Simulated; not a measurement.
**Counterpoise correction, worked out**

The pair of HCl (SMILES Cl, atoms 1–2) and C₃H₃N (SMILES C=CC#N, atoms 3–9), both closed shells, in one local arrangement (a lower one may exist), relaxed at PBE0-D4/def2-TZVP:

```
9
angstrom
Cl -1.5689 -0.9647 -4.2030
H -1.0165 -0.6697 -3.0662
C 0.1385 0.2988 2.0590
C 0.8283 0.3464 0.9238
C 0.2456 0.0251 -0.3333
N -0.2068 -0.2306 -1.3588
H -0.9054 0.0110 2.0780
H 0.6114 0.5494 3.0000
H 1.8738 0.6340 0.9003
```

Program: an electronic-structure code. Basis: def2-TZVPPD. Cores are frozen in the correlated methods.

MP2 total energies in eV:

| system | geometry | basis functions | energy |
| --- | --- | --- | --- |
| pair | pair | all | -17165.01284 |
| HCl | as in the pair | all (partner as ghosts) | -12525.54023 |
| C₃H₃N | as in the pair | all (partner as ghosts) | -4639.21990 |
| HCl | as in the pair | its own | -12525.52660 |
| C₃H₃N | as in the pair | its own | -4639.20666 |
| HCl | free (PBE0-D4 minimum) | its own | -12525.53707 |
| C₃H₃N | free (PBE0-D4 minimum) | its own | -4639.21242 |

**Question.** Work out the interaction energy with and without the counterpoise correction, the superposition error, and the binding energy from the relaxed fragments.

**Answer.** Without correction: -17165.01284 − (-12525.52660) − (-4639.20666) = -0.27958 eV.
With correction (each fragment in the whole basis): -17165.01284 − (-12525.54023) − (-4639.21990) = -0.25271 eV = -5.83 kcal/mol.
The superposition error is the difference, 0.02687 eV, 10 % of the uncorrected value: each fragment borrows its partner's functions.
Deformation from the free shapes: 0.01047 eV for HCl and 0.00576 eV for C₃H₃N.
Binding energy from relaxed fragments: -0.25271 + 0.01047 + 0.00576 = -0.23648 eV = -5.45 kcal/mol (electronic, without zero-point energy; negative means bound). For comparison, the corrected interaction energy by CCSD(T) at an estimated basis limit (MP2 extrapolated from triple and quadruple zeta, plus CCSD(T) − MP2 in triple zeta) is -0.240 eV.

No T1 diagnostic of these runs exceeds 0.014. The restricted Hartree–Fock reference is unstable towards an unrestricted one at one or more of these structures.

For scale, one of the runs: CCSD(T)/def2-TZVPPD, 267 basis functions, launched by `dft run in.yaml --threads 4 --pin off --events-out ev --progress --plain --max-ram 9574MiB`. Hardware: 4 CPU threads of an Arm Neoverse V2, shared host. Wall time 2.6 min; peak host memory 6.7 GiB.
